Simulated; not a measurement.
Program: an electronic-structure code.

input.yaml

```yaml
crystal:
  periodic: [false, false, false]
  atoms:
    - { symbol: B, position_ang: [0.123879, -0.513809, -0.058434] }
    - { symbol: F, position_ang: [0.070954, -0.327485, 1.267182] }
    - { symbol: C, position_ang: [1.462243, -0.312956, -0.838369] }
    - { symbol: H, position_ang: [1.664173, -1.18427, -1.49761] }
    - { symbol: H, position_ang: [1.337288, 0.548952, -1.532556] }
    - { symbol: H, position_ang: [2.342136, -0.12192, -0.193894] }
    - { symbol: H, position_ang: [-0.930604, -0.827529, -0.593051] }
    - { symbol: H, position_ang: [-0.25916, 2.989648, 1.13509] }
    - { symbol: H, position_ang: [-0.216912, 2.274767, 1.415045] }
basis:
  gaussian: { orbitals: def2-SVP }
hamiltonian:
  xc: pbe
neb:
  order_check: false
  images: 7
  f_tol: 0.2
  max_iterations: 8
  final_atoms:
    - { symbol: B, position_ang: [0.123879, -0.513809, -0.058434] }
    - { symbol: F, position_ang: [0.070954, -0.327485, 1.267182] }
    - { symbol: C, position_ang: [1.462243, -0.312956, -0.838369] }
    - { symbol: H, position_ang: [1.664173, -1.18427, -1.49761] }
    - { symbol: H, position_ang: [1.337288, 0.548952, -1.532556] }
    - { symbol: H, position_ang: [2.342136, -0.12192, -0.193894] }
    - { symbol: H, position_ang: [-0.930604, -0.827529, -0.593051] }
    - { symbol: H, position_ang: [-0.25916, 2.989648, 1.13509] }
    - { symbol: H, position_ang: [-0.216912, 2.274767, 1.415045] }
  initial_path: idpp
```

Run as:

```bash
$ dft run input.yaml --threads 1 --pin off --max-ram 2048MiB --backend cpu --events-out ev --progress --plain --runs-dir out
```

Problem. What happens when this is run?

Solution. The program refused the input.

```
Error: invalid value for `neb.final_atoms`: is identical to crystal.atoms — the two endpoints must differ for a path to exist
```

The PBE/def2-SVP path search behind this (9 atoms in its input) lasted 0.03 s of wall time on one thread of Arm Neoverse V1. The host was shared, and the program was a development build.
